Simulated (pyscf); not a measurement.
Single points on ωB97X-D3(BJ)/def2-SVP structures (PySCF, gas phase).

Problem. Estimate the classical barrier height and the reaction energy of `[OH][Si]([OH])([OH])[O][Si]([OH])([OH])[OH]` + `[CH3][Zn][CH3]` → `[CH3][Zn][O][Si]([OH])([OH])[O][Si]([OH])([OH])[OH]` + `[CH4]` at ωB97M-D3(BJ)/def2-TZVP. The step runs on the singlet surface, breaks H–O, C–Zn and forms O–Zn, C–H; take the separated reactants as zero.

Solution. ΔE‡ = 9.0 kcal/mol, ΔE = -24.1 kcal/mol. Zero-point energy shifts the barrier by -1.9 kcal/mol. It is a four-centre exchange, with an imaginary mode of 1183i cm⁻¹. On the reactant side the descent ends in a bound adduct (not fully relaxed), 9.1 kcal/mol under the separated species and 15.2 kcal/mol under the saddle at ωB97X-D3(BJ)/def2-TZVP. On the product side the descent ends in an adduct with a O–Zn contact (not fully relaxed), 6.1 kcal/mol under the separated species and 41.3 kcal/mol under the saddle at ωB97X-D3(BJ)/def2-TZVP. At ωB97X-D3(BJ)/def2-TZVP the barrier from the zero used here is 6.1 kcal/mol. H₃C–Zn–O–Si(OH)(OH)–O–Si(OH)(OH)–OH is closed into a ring by a dative O–Zn contact. This is the saddle that the search found; another between the same sides may lie lower. Elements up to Kr have no core potential and no relativistic terms here.
